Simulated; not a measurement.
# UCAM-B3LYP/aug-cc-pVDZ run of BH2SO (SMILES O[B]S)

Aim: the vertical ionisation energy of BH2SO at UCAM-B3LYP/aug-cc-pVDZ, from 2 runs. 

The results are computed with an electronic-structure code.

52 further runs of the same task are left out: 52 set aside as unsound or not needed. Runs told in other sessions of the task aren't counted.

## 1. The structure to begin with

BH2SO: 5 atoms, total charge 0, spin state doublet. SMILES: `O[B]S`. The shape is that of a PBE0-D4/def2-TZVP optimisation. This is a higher conformer, about 7 kJ/mol above the lowest found by a separate search.

Bond lengths: O1–B2 1.334 Å, B2–S3 1.785 Å, O1–H4 0.966 Å, S3–H5 1.356 Å. Angles: O1–B2–S3 132.0°, B2–O1–H4 116.7°, B2–S3–H5 99.8°.

## 2. A single-point energy at UCAM-B3LYP/aug-cc-pVDZ

molecule.yaml reads:

```yaml
crystal:
  periodic: [false, false, false]
  atoms:
    - {symbol: O, position_ang: [-1.294700, -0.054700, -0.435600]}
    - {symbol: B, position_ang: [-0.454300, 0.825600, 0.109700]}
    - {symbol: S, position_ang: [1.253800, 0.694200, 0.611100]}
    - {symbol: H, position_ang: [-0.947100, -0.940000, -0.604700]}
    - {symbol: H, position_ang: [1.492100, -0.598600, 0.278200]}
basis:
  gaussian:
    orbitals: aug-cc-pVDZ
magnetization:
  spin_polarized: true
  initial_magnetization: 1
output: {orbitals: {seedname: orbitals}}
accuracy: high
hamiltonian:
  xc: {name: CAM-B3LYP}
```

Launch:

```
$ dft run molecule.yaml --threads 1 --pin off --max-ram 2610MiB --events-out events.jsonl --progress --plain --runs-dir runs
```

The program printed:

```text
Warning: RAYON_NUM_THREADS=1 ignored (pool sized by the plan → 1); use --threads N
Functional definition: CAM-B3LYP
  name "CAM-B3LYP"
  parameter alpha = 0.19
  parameter beta = 0.46
  parameter omega = 0.33/bohr
  parameter ac = 0.81
  exchange = (1 - alpha - beta)*b88_x + beta*b88_x_sr(omega) + alpha*exact_x + beta*exact_x_lr(omega)
  correlation = (1 - ac)*vwn5_c + ac*lyp_c
1789 factors; integrals over basis functions are off by at most 3.5e-9 eV
486 factors; integrals over basis functions are off by at most 2.0e-9 eV
mean field evaluation 1: about -13586.5619 eV, gradient 3.3e1 eV
mean field evaluation 2: about -13583.3466 eV, gradient 4.6e1 eV
mean field evaluation 4: about -13590.7265 eV, gradient 1.2e0 eV
mean field evaluation 8: about -13590.8130 eV, gradient 5.7e-2 eV
mean field evaluation 16: about -13590.8131 eV, gradient 1.1e-4 eV
mean field -13590.81305367 eV, -499.4531675385 hartree, gradient 5.2e-8 eV, S^2 0.752606; 0 other end points of the search recorded, 0 dependent functions left out
reference -13590.81307152 eV, -499.4531681945 hartree; 16, 15 occupied and 75, 76 virtual orbitals, 1789 factors
Total energy: -13590.81307152 eV, -499.4531681945 hartree
```

It took 9.9 s on 1 thread of Arm Neoverse V2, shared host; peak memory 0.4 GiB.

## 3. The singlet cation at the same level

job.yaml reads:

```yaml
crystal:
  periodic: [false, false, false]
  atoms:
    - {symbol: O, position_ang: [-1.294700, -0.054700, -0.435600]}
    - {symbol: B, position_ang: [-0.454300, 0.825600, 0.109700]}
    - {symbol: S, position_ang: [1.253800, 0.694200, 0.611100]}
    - {symbol: H, position_ang: [-0.947100, -0.940000, -0.604700]}
    - {symbol: H, position_ang: [1.492100, -0.598600, 0.278200]}
basis:
  gaussian: {orbitals: aug-cc-pVDZ}
hamiltonian: {xc: {name: CAM-B3LYP}}
output: {orbitals: {seedname: orbitals}}
accuracy: high
total_charge: 1
```

Launch:

```
$ dft run job.yaml --threads 1 --pin off --max-ram 2610MiB --events-out events.jsonl --progress --plain --runs-dir runs
```

The program printed:

```text
Warning: RAYON_NUM_THREADS=1 ignored (pool sized by the plan → 1); use --threads N
[... 8 set-up lines as earlier in the session ...]
1789 factors; integrals over basis functions are off by at most 3.4e-9 eV
486 factors; integrals over basis functions are off by at most 2.0e-9 eV
mean field evaluation 1: about -13572.2517 eV, gradient 7.6e1 eV
mean field evaluation 2: about -13547.1163 eV, gradient 1.3e2 eV
mean field evaluation 4: about -13582.2760 eV, gradient 3.2e0 eV
mean field evaluation 8: about -13582.3087 eV, gradient 2.3e-1 eV
mean field evaluation 16: about -13582.3090 eV, gradient 1.1e-4 eV
mean field -13582.30900441 eV, -499.1406494923 hartree, gradient 8.0e-8 eV, S^2 0.000000; 0 other end points of the search recorded, 0 dependent functions left out
reference -13582.30902674 eV, -499.1406503129 hartree; 15, 15 occupied and 76, 76 virtual orbitals, 1789 factors
Total energy: -13582.30902674 eV, -499.1406503129 hartree
```

Wall time 6 s (1 thread of Arm Neoverse V2, shared host); peak memory 0.28 GiB.

## 4. Summary of results

At UCAM-B3LYP/aug-cc-pVDZ:

```
                                          quantity          value
                       doublet BH2SO: total energy  -499.45317 Eh
 doublet BH2SO: HOMO energy (highest over α and β)       -7.30 eV
  doublet BH2SO: LUMO energy (lowest over α and β)       -1.02 eV
                               doublet BH2SO: ⟨S²⟩          0.753
                      singlet cation: total energy  -499.14065 Eh
                       singlet cation: HOMO energy      -15.96 eV
                       singlet cation: LUMO energy       -9.52 eV
                     singlet cation: HOMO–LUMO gap        6.44 eV
vertical ionisation energy (to the singlet cation)       8.504 eV
```

In words: The vertical ionisation energy comes to 8.50 eV (821 kJ/mol).
